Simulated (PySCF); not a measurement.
One of the candidates below gave these computed data.

All candidates are C3H8S.

| technique | computed result |
| --- | --- |
| NMR, other nuclei | isotropic shieldings of nuclei other than C and H, by class: 578 (1 S) ppm [GIAO PBE0/pcSseg-1] |
| 13C NMR | chemical shifts (computed TMS as zero) by class: 35.6 (1 C), 33.7 (1 C), 16.6 (1 C) ppm [GIAO PBE0/pcSseg-1] |
| Rotational structure | rotational constants A, B, C: 23.844, 2.379, 2.279 GHz [GFN2-xTB] |
| 1H NMR | chemical shifts (computed TMS as zero) by class: 2.30 (2 H), 1.54 (2 H), 1.40 (1 H), 1.01 (3 H) ppm [GIAO PBE0/pcSseg-1] |
| Dipole | 1.88 D [PBE0/pcSseg-1] |

Gas-phase values; electronic properties from PySCF, density fitting. Levels stand in brackets. Isolated species at its GFN2-xTB geometry (one conformer only). NMR values are class means; diastereotopic atoms form classes of their own.

Problem. Which candidate is it?
A. `CCCS`
B. `CCSC`
C. `CC(C)S`

Solution. A. It is `CCCS` (C3H8S). Numbering: `[CH3:1][CH2:2][CH2:3][SH:4]`. Its formula, C3H8S, gives 0 degrees of unsaturation, so no ring and no π bond. 3 carbons fall into 3 classes; from least to most shielded: chain CH2 carbon [C2] (35.6 ppm), sp3 carbon bound to sulfur [C3] (33.7 ppm), methyl carbon [C1] (16.6 ppm). Hydrogen classes from least to most shielded: 2 H on an sp3 carbon bound to sulfur, C3 (2.30 ppm, a mean of values up to 0.7 ppm apart in this geometry), 2 H on a chain CH2 carbon, C2 (1.54 ppm, a mean of values up to 0.6 ppm apart in this geometry), 1 H on a thiol sulfur, S4 (1.40 ppm), 3 H on a methyl carbon, C1 (1.01 ppm). The other shieldings belong to: 578 ppm, thiol sulfur [S4]. By its constants the optimised geometry is an asymmetric top.

The others, at the same levels:
- `CCSC` (ethyl methyl sulfide) fails: its computed 13C shifts are 35.4 (1 C), 19.4 (1 C), 16.7 (1 C) ppm, 1H shifts are 2.37 (2 H), 2.06 (3 H), 1.28 (3 H) ppm and rotational constant A is 9.752 GHz (against 23.844 GHz).
- `CC(C)S` fails: it has 2 carbon classes against 3; its computed 13C shifts are 39.2 (1 C), 31.9 (2 C) ppm, 1H shifts are 2.52 (1 H), 1.42 (6 H), 1.37 (1 H) ppm and rotational constant A is 7.923 GHz (against 23.844 GHz).

Each candidate is one conformer, not necessarily the lowest. Dipoles, sizes and rotational constants follow the conformer. The torsions of the flexible species, by atom-mapped SMILES:
- `[CH3:1][CH2:2][CH2:3][SH:4]`: C1–C2–C3–S4 -179°, H–S4–C3–C2 -61°
- `[CH3:1][CH2:2][S:3][CH3:4]`: C1–C2–S3–C4 -74°
- `[CH3:1][CH:2]([CH3:3])[SH:4]`: H–S4–C2–C1 -62°

Timing: 4 timed runs behind this (inputs of 12 atoms) took 7.1 to 12 s of wall time each, on one thread (processor not recorded).
